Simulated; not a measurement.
System: sulfur atom, S (charge 0, triplet).

Basis-set convergence of Hartree-Fock and CCSD(T) correlation energies (hartree) with the program. Cores are frozen in the correlated levels unless marked. Open shells are spin-unrestricted. No spin-orbit coupling. Non-relativistic.

| basis | functions | E(HF) | E(corr, CCSD(T)) |
|---|---|---|---|
| aug-cc-pV(D+d)Z | 32 | -397.49897 | -0.11557 |
| aug-cc-pV(T+d)Z | 55 | -397.50998 | -0.14730 |
| aug-cc-pV(Q+d)Z | 89 | -397.51275 | -0.15595 |

Extrapolating the two largest sets (X = 3 and 4) as X^-3: E(corr) = (64·(-0.15595) - 27·(-0.14730))/37 = -0.1623 Eh, an estimate of the basis-set limit. The largest set recovers 96.1 % of it, the smallest 71.2 %.
